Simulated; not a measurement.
We consider bcc Zr (high-temperature phase), described by PBE (PAW).

Numerical settings: plane-wave cutoff 500 eV, scalar-relativistic PAW data made under PBE.

Computed at the level's own relaxed cell.

Problem. Predict the volume per atom and lattice constant a.

Solution. 
- volume per atom = 22.90 Å³/atom
- lattice constant a = 3.578 Å

Note: symmetry holds this phase in the static calculation, where it need not be a minimum; held by symmetry at 0 K, a high-temperature phase can be a saddle point.
